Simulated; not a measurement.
`CC/C=C(\F)Cl` + H₂ → `C=C(F)Cl` + `CC`  (hydrogenolysis of a C–C bond)

Program: an electronic-structure code. Geometries: PBE0-D4/def2-TZVP. ΔE: electronic, gas phase. CBS: MP2 limit from def2 TZ/QZ plus the TZ coupled-cluster correction, frozen cores. This one scheme is used for every species. DFT in def2-TZVPP. B3LYP here is the variant with VWN-RPA as its local correlation; programs differ in this. Each species was taken in one conformer, which may not be the lowest.

Task: Is it downhill or uphill in electronic energy at CCSD(T)/CBS, and by how much? (An estimate is asked.)

Result: the program gave: Downhill: ΔE = -49.5 kJ/mol.

Task: What do these levels give: r2SCAN-D4, PBE0-D4, B3LYP-D4, B2PLYP, PBE0, B3LYP, HF/def2-TZVPP, CCSD/def2-TZVPP, HF/def2-QZVPP, MP2/def2-QZVPP, SCS-MP2/def2-QZVPP, MP2/CBS(def2)? (Estimate.)

Result: Computed: r2SCAN-D4 -50.7, PBE0-D4 -51.0, B3LYP-D4 -53.4, B2PLYP -57.3, PBE0 -56.9, B3LYP -63.6, HF/def2-TZVPP -73.5, CCSD/def2-TZVPP -55.5, HF/def2-QZVPP -73.4, MP2/def2-QZVPP -44.7, SCS-MP2/def2-QZVPP -50.1, MP2/CBS(def2) -44.3 kJ/mol.

Largest T1 diagnostic among the species: 0.011.

In def2-TZVPP, CCSD(T) changes the Hartree–Fock value by +22.9 kJ/mol (the triples alone add +4.9 kJ/mol) and MP2 changes it by +28.1 kJ/mol. The D4 term adds +10.2 kJ/mol with B3LYP and +5.9 kJ/mol with PBE0; it sums over pairs of atoms, weighted by their polarisabilities, and B3LYP, whose exchange is more repulsive, gets the larger term.

Wall-clock times of runs on species here (2 to 12 atoms): PBE0-D4/def2-TZVPP single point (4 runs), 0.05 to 3.4 s each on 2 to 4 threads; CCSD(T)/def2-QZVPP single point (2 runs), 0.15 s to 4.8 min each on 2 threads. The processor was Arm Neoverse V2 (where recorded). Some hosts were shared, so the times are rough. The program was a development build.
